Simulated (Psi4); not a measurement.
# C3H5 (cyclopropyl) at U-revPBE/def2-SVPD

What is the vertical electron affinity of C3H5 (cyclopropyl) at U-revPBE/def2-SVPD? 

Program for the calculation: Psi4 1.11.

## (1) The structure to begin with

C3H5: 8 atoms, total charge 0, spin state doublet. As SMILES, `[CH]1CC1`. The coordinates come from a PBE0-D4/def2-TZVP relaxation.

Bond lengths: C1–C2 1.459 Å, C1–C3 1.459 Å, C2–C3 1.523 Å, C1–H4 1.079 Å, C2–H5 1.087 Å, C2–H6 1.087 Å, C3–H7 1.087 Å, C3–H8 1.087 Å. Some angles: C1–C2–C3 58.5°, C2–C1–C3 62.9°, C1–C3–C2 58.5°, C1–C2–H5 119.2°, C1–C2–H6 118.9°, C3–C2–H5 119.0°, C3–C2–H6 116.7°, C2–C1–H4 132.7°, C3–C1–H4 132.7°, C1–C3–H7 118.9°.

## (2) Energy and forces at U-revPBE/def2-SVPD

Input file calc.dat:

```
memory 1600 mb

molecule {
  0 2
  C     -0.922400    -0.237300    -0.208900
  C      0.037400     0.758900     0.254400
  C      0.443600    -0.691200     0.028700
  H     -1.570500    -0.284700    -1.070600
  H      0.388600     1.518600    -0.439000
  H     -0.013700     1.097500     1.285600
  H      0.653200    -1.283800     0.915000
  H      1.075900    -0.935200    -0.820900
  symmetry c1
  no_reorient
  no_com
}

set {
  basis def2-SVPD
  reference uks
  puream true
  e_convergence 1e-09
  d_convergence 1e-08
  scf_type pk
  dft_radial_points 99
  dft_spherical_points 590
  maxiter 200
}

energy_value, wavefunction = gradient('revpbe', return_wfn=True)
oeprop(wavefunction, 'WIBERG_LOWDIN_INDICES', 'LOWDIN_CHARGES', 'MAYER_INDICES', title='REVPBE')
```

Command:

```bash
$ psi4 -i calc.dat -o calc.out -n 1
```

calc.out, shortened:

```text
[...]
  Running in c1 symmetry.
[...]
  Nuclear repulsion =   69.463268010834852
[...]
  Multiplicity = 2
[...]
  Nalpha       = 12
  Nbeta        = 11
[...]
    Number of basis functions: 100
[...]
   @UKS iter   1:  -116.74418712875139    7.28180e-02   7.93422e-03 ADIIS/DIIS
[...]
   @UKS iter  12:  -117.10510573572090   -1.46372e-12   3.79801e-09 DIIS
[...]
   @S^2 Observed:                7.533042566E-01
[...]
    Orbital Energies [Eh]
    ---------------------
    Alpha Occupied:
       1A     -9.926849     2A     -9.916557     3A     -9.916512
       4A     -0.789476     5A     -0.541529     6A     -0.519510
       7A     -0.444151     8A     -0.420792     9A     -0.326525
      10A     -0.279815    11A     -0.274279    12A     -0.180177
    Alpha Virtual:
      13A      0.015268    14A      0.034707    15A      0.035591
      16A      0.059182    17A      0.099663    18A      0.100662
      19A      0.122327    20A      0.143895    21A      0.148217
      22A      0.162250    23A      0.175645    24A      0.177183
      25A      0.191603    26A      0.208844    27A      0.222088
[...]
  @UKS Final Energy:  -117.10510573572090
   => Energetics <=
    Nuclear Repulsion Energy =             69.4632680108348524
    One-Electron Energy =                -293.2827007139595139
    Two-Electron Energy =                 124.7694978873429790
    DFT Exchange-Correlation Energy =     -18.0551709199392043
    Empirical Dispersion Energy =           0.0000000000000000
    VV10 Nonlocal Energy =                  0.0000000000000000
    Total Energy =                       -117.1051057357208975
[...]
 Multipole Moments:
 ------------------------------------------------------------------------------------
     Multipole            Electronic (a.u.)      Nuclear  (a.u.)        Total (a.u.)
 ------------------------------------------------------------------------------------
 L = 1.  Multiply by 2.5417464519 to convert [e a0] to [Debye]
 Dipole X            :          4.1751987           -3.9965818            0.1786169
 Dipole Y            :          1.7812138           -1.7105801            0.0706337
 Dipole Z            :         -0.7280549            0.5958306           -0.1322243
 Magnitude           :                                                    0.2331875
[...]
  -Total Gradient:
     Atom            X                  Y                   Z
    ------   -----------------  -----------------  -----------------
       1        0.008585659374     0.002922881493    -0.003241111082
       2       -0.000339294362    -0.003491425195    -0.001050956414
       3       -0.002092005706     0.002944253876    -0.000073245901
       4        0.007825408599     0.000754575443     0.009235013644
       5       -0.003779307426    -0.008656001397     0.006718796669
       6        0.000029128469    -0.004428379598    -0.010960951487
       7       -0.003098035032     0.006713860762    -0.009221854830
       8       -0.007131789476     0.003240149839     0.008594430989
[...]
```

Run time: 27 s. Hardware: 1 thread of Intel Xeon 6975P-C (Granite Rapids), shared host; peak memory 0.73 GiB.

## (3) The singlet anion, same level

Input file c3h5.xyz:

```xyz
8
C3H5
C     -0.922400    -0.237300    -0.208900
C      0.037400     0.758900     0.254400
C      0.443600    -0.691200     0.028700
H     -1.570500    -0.284700    -1.070600
H      0.388600     1.518600    -0.439000
H     -0.013700     1.097500     1.285600
H      0.653200    -1.283800     0.915000
H      1.075900    -0.935200    -0.820900
```

Input file calc.py:

```python
import psi4

psi4.set_memory(1600000000)
psi4.set_num_threads(1)
psi4.set_output_file('output.dat', False)

with open('c3h5.xyz') as f:
    atoms = ''.join(f.readlines()[2:])
m = psi4.geometry('-1 1\n' + atoms + 'symmetry c1')

options = {'basis': 'def2-SVPD', 'reference': 'rks', 'puream': True, 'e_convergence': 1e-09, 'd_convergence': 1e-08, 'scf_type': 'pk', 'dft_radial_points': 99, 'dft_spherical_points': 590}
psi4.set_options(options)

E = psi4.gradient("revpbe")
print('gradient / Eh bohr^-1')
print(E.np.round(6))
```

Command:

```bash
$ python calc.py
```

output.dat, shortened:

```text
[...]
  Running in c1 symmetry.
[...]
  Nuclear repulsion =   69.463268010834852
[...]
  Multiplicity = 1
[...]
  Nalpha       = 12
  Nbeta        = 12
[...]
    Number of basis functions: 100
[...]
   @RKS iter   1:  -116.40364261091668    4.13363e-01   1.06001e-02 ADIIS/DIIS
[...]
   @RKS iter  13:  -117.09137961151309   -3.12639e-13   5.19650e-09 DIIS
[...]
  @RKS Final Energy:  -117.09137961151309
   => Energetics <=
    Nuclear Repulsion Energy =             69.4632680108348524
    One-Electron Energy =                -298.9103252548836736
    Two-Electron Energy =                 130.6359754180967059
    DFT Exchange-Correlation Energy =     -18.2802977855609647
    Empirical Dispersion Energy =           0.0000000000000000
    VV10 Nonlocal Energy =                  0.0000000000000000
    Total Energy =                       -117.0913796115130907
[...]
 Multipole Moments:
 ------------------------------------------------------------------------------------
     Multipole            Electronic (a.u.)      Nuclear  (a.u.)        Total (a.u.)
 ------------------------------------------------------------------------------------
 L = 1.  Multiply by 2.5417464519 to convert [e a0] to [Debye]
 Dipole X            :         -0.2061734            1.0437109            0.8375375
 Dipole Y            :         -0.0617215            0.3248867            0.2631652
 Dipole Z            :          0.0244989           -0.2085229           -0.1840239
 Magnitude           :                                                    0.8969893
[...]
  -Total Gradient:
     Atom            X                  Y                   Z
    ------   -----------------  -----------------  -----------------
       1        0.038015561455     0.015555679494    -0.031462613177
       2        0.006401499759     0.007070017670     0.011777801015
       3        0.010058991303    -0.005843952414     0.009740976088
       4       -0.003302341981    -0.003960233695     0.019503270916
       5       -0.017421157176    -0.016378509049     0.010789807686
       6       -0.001780090222    -0.012791344437    -0.019125775467
       7       -0.009543025193     0.014904984810    -0.014808269977
       8       -0.022429477499     0.001443342833     0.013584827306
[...]
```

On the terminal:

```text
Memory set to   1.490 GiB by Python driver.
  Threads set to 1 by Python driver.
gradient / Eh bohr^-1
[[ 0.038016  0.015556 -0.031463]
 [ 0.006401  0.00707   0.011778]
 [ 0.010059 -0.005844  0.009741]
 [-0.003302 -0.00396   0.019503]
 [-0.017421 -0.016379  0.01079 ]
 [-0.00178  -0.012791 -0.019126]
 [-0.009543  0.014905 -0.014808]
 [-0.022429  0.001443  0.013585]]
```

Wall time 21 s (1 thread of Intel Xeon 6975P-C (Granite Rapids), shared host); peak memory 0.73 GiB.

## (4) What came out

Level: U-revPBE/def2-SVPD.

| quantity | value |
| --- | --- |
| doublet C3H5: total energy | -117.10511 Eh |
| doublet C3H5: dipole moment | 0.59 D |
| doublet C3H5: HOMO energy (highest over α and β) | -4.90 eV |
| doublet C3H5: LUMO energy (lowest over α and β) | -2.61 eV |
| doublet C3H5: ⟨S²⟩ | 0.753 |
| doublet C3H5: largest force on an atom | 0.624 eV/Å |
| singlet anion: total energy | -117.09138 Eh |
| singlet anion: HOMO energy | 3.41 eV |
| singlet anion: LUMO energy | 4.87 eV |
| singlet anion: HOMO–LUMO gap | 1.46 eV |
| singlet anion: largest force on an atom | 2.661 eV/Å |
| vertical electron affinity (to the singlet anion) | -0.374 eV |

What this shows: The anion lies 0.37 eV (8.6 kcal/mol) above the neutral: the electron isn't bound at this level, and such a value depends on the basis. The largest force (doublet C3H5) is 0.62 eV/Å: the shape isn't a stationary point for this species at this level. The HOMO of this anion lies above zero, so its frontier levels hang on the basis. The HOMO (singlet anion) lies at positive energy, 3.41 eV, as semi-local functionals often give for anions: either the electron is unbound or self-interaction and a compact basis push the level up; values depend on the basis.
